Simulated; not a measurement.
**H$_{3}$O⁺, singlet along the scale of all distances**

Starting geometry (PBE0/def2-TZVP stationary point for this spin, not checked as a minimum):

```csv
atom,x (Å),y (Å),z (Å)
O,0.0002,-0.0001,-0.0419
H,0.9410,0.0142,0.2253
H,-0.4835,0.8094,0.2180
H,-0.4600,-0.8219,0.2221
```

From there all distances are scaled together; atoms are numbered as listed. Energies are in kcal/mol, counted from the starting geometry at the same level.

Basis 6-31G. Only valence electrons are correlated (noble-gas cores frozen). Prefix R: restricted or restricted open-shell reference; prefix U: unrestricted. Active spaces: valence = (8e, 7o) chosen from the atoms' valence shells.

Unrestricted rows (U) aren't spin-pure: their determinants' ⟨S²⟩ exceeds S(S+1) by up to 2.73, so they mix in states of higher spin. Coupled cluster chose its determinant by a search with trial CCSD, here up to 0.86 eV above the lowest Hartree–Fock solution of its kind. Runs in a small pair space aren't shown, since their orbitals change along the scan. A value is left out where its run failed or describes another state than the reference as far as symmetry and spin tell, or, spin-broken singlets apart, can't be checked.

Full CI is exact within this basis and frozen core; it isn't the basis-set limit. The frozen core follows each run's orbitals, which can shift R against U totals by a few meV.

```json
{"scale of all distances": "0.897", "full CI": "25.4", "unpaired electrons (full CI)": "0.01", "error UHF": "-7.4", "error UCCSD": "-0.2", "error BCCD(T)": "-0.1", "error RCCSDT": "-0.1", "error CASSCF (valence space)": "-0.3", "error MRCISD+Q(relaxed) (valence space)": "0.0"}
{"scale of all distances": "1.000", "full CI": "0.0", "unpaired electrons (full CI)": "0.02", "error UHF": "0.0", "error UCCSD": "0.0", "error BCCD(T)": "0.0", "error RCCSDT": "0.0", "error CASSCF (valence space)": "0.0", "error MRCISD+Q(relaxed) (valence space)": "0.0"}
{"scale of all distances": "1.130", "full CI": "15.5", "unpaired electrons (full CI)": "0.03", "error UHF": "8.9", "error UCCSD": "0.4", "error BCCD(T)": "0.1", "error RCCSDT": "0.1", "error CASSCF (valence space)": "0.0", "error MRCISD+Q(relaxed) (valence space)": "0.0"}
{"scale of all distances": "1.277", "full CI": "59.0", "unpaired electrons (full CI)": "0.05", "error UHF": "19.0", "error UCCSD": "1.1", "error BCCD(T)": "0.3", "error RCCSDT": "0.2", "error CASSCF (valence space)": "-0.2", "error MRCISD+Q(relaxed) (valence space)": "0.0"}
{"scale of all distances": "1.528", "full CI": "142.8", "unpaired electrons (full CI)": "0.15", "error UHF": "38.3", "error UCCSD": "3.8", "error BCCD(T)": "0.5", "error RCCSDT": "0.4", "error CASSCF (valence space)": "0.1", "error MRCISD+Q(relaxed) (valence space)": "0.0"}
{"scale of all distances": "1.751", "full CI": "204.1", "unpaired electrons (full CI)": "0.42", "error UHF": "15.9", "error UCCSD": "–", "error BCCD(T)": "-0.2", "error RCCSDT": "-0.2", "error CASSCF (valence space)": "1.0", "error MRCISD+Q(relaxed) (valence space)": "0.0"}
{"scale of all distances": "2.013", "full CI": "254.4", "unpaired electrons (full CI)": "1.27", "error UHF": "-15.0", "error UCCSD": "10.0*", "error BCCD(T)": "-11.0*", "error RCCSDT": "-3.8", "error CASSCF (valence space)": "1.9", "error MRCISD+Q(relaxed) (valence space)": "0.1"}
{"scale of all distances": "2.436", "full CI": "300.0", "unpaired electrons (full CI)": "3.03", "error UHF": "-42.6", "error UCCSD": "5.3*", "error BCCD(T)": "–", "error RCCSDT": "-39.8*", "error CASSCF (valence space)": "1.3", "error MRCISD+Q(relaxed) (valence space)": "0.2"}
```

An asterisk marks runs whose energy the program itself flagged as in doubt.

Unpaired electrons are Σ n²(2−n)² over natural occupations. Errors are those of relative energies. In total energy the starting point itself misses full CI by: UHF 87.0, UCCSD 1.0, BCCD(T) 0.3, RCCSDT 0.2, CASSCF (valence space) 32.3, MRCISD+Q(relaxed) (valence space) -0.1 kcal/mol.

Spread of the error over the points with a reference, to 2.436 (largest less smallest): MRCISD+Q(relaxed) (valence space) 0.2, CASSCF (valence space) 2.2, UCCSD 10.2 (7 of 8 points), BCCD(T) 11.5 (7 of 8 points), RCCSDT 40.1, UHF 80.9 kcal/mol.

Going outwards, the relative energy of UHF first misses by more than 1.0 kcal/mol at 1.130.

Going outwards, the relative energy of UCCSD first misses by more than 1.0 kcal/mol at 1.277.

MRCISD+Q(relaxed) (valence space) stays parallel to the reference within 0.2 kcal/mol over the points shown.

Cost: 184 timed runs behind this (inputs of 4 atoms; 2 unconverged or failed) lasted 0.06 to 44 s of wall time each (median 0.51 s), on one thread of Arm Neoverse V1. Of these: BCCD(T)/6-31G (7 runs), 0.15 to 0.45 s each; PBE0/6-31G (12 runs), 0.21 to 2.9 s each; PBE/6-31G (8 runs), 0.21 to 3.1 s each; CCSD(T)/6-31G (12 runs), 0.12 to 2 s each. Launch command: `dft run in.yaml --threads 1 --pin off --events-out ev --progress --plain --max-ram 2393MiB`. This isn't a like-for-like benchmark. The hosts were shared, and the program was a development build.
